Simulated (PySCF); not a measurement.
These 2 structures share the formula C2H2Cl4. Method: PBE0-D3(BJ)/def2-SVP geometry optimisation, gas phase in PySCF. One conformer each; no zero-point energy, no entropy. No frequencies were run at this level. Point groups hold within 0.08 Å.

**Question.** Order them by energy at this level, lowest first, and give relative energies in kcal/mol.
A. `[Cl:1][CH:2]([Cl:3])[CH:4]([Cl:5])[Cl:6]` with Cl1–C2–C4–Cl5 -66°
B. 1,1,1,2-tetrachloroethane, `ClCC(Cl)(Cl)Cl`

**Answer.** A (0.0), B (0.9).

Neighbours under 2.5 kcal/mol apart (ClC(Cl)C(Cl)Cl and ClCC(Cl)(Cl)Cl) can change places with a better method, another conformer or zero-point energy.

```tsv
SMILES	E (Eh)	E rel (kcal/mol)	dipole (D)	point group	A, B, C (MHz)
ClC(Cl)C(Cl)Cl	-1916.88348	0.0	1.80	C2	1784, 1141, 957.6
ClCC(Cl)(Cl)Cl	-1916.88200	0.9	1.45	Cs	1868, 1103, 1042
```

**Question.** How do the relative energies change in single points at PBE0/pcSseg-1 (no added dispersion term) on the same geometries?

**Answer.** 
| SMILES | PBE0-D3(BJ)/def2-SVP (kcal/mol) | PBE0/pcSseg-1 (kcal/mol) | shift |
| --- | --- | --- | --- |
| ClC(Cl)C(Cl)Cl | 0.0 | 0.0 | 0.0 |
| ClCC(Cl)(Cl)Cl | 0.9 | 1.3 | +0.4 |

Each column counts from its own lowest isomer. The order is unchanged; the largest shift is 0.4 kcal/mol.

**Question.** As an exercise, what shares would exp(−E/RT) give at 2000 K from these electronic energies alone (no entropy, no degeneracies)?

**Answer.** RT = 3.974 kcal/mol: ClC(Cl)C(Cl)Cl 55.8 %, ClCC(Cl)(Cl)Cl 44.2 %.

Wall times with 8 atoms in the input: PBE0/pcSseg-1 NMR shielding (2 runs), 10 to 12 s each; PBE0-D3(BJ)/def2-SVP geometry optimisation (2 runs), 21 to 26 s each. They ran on one thread (processor not recorded). Each time covers all that its run computed.
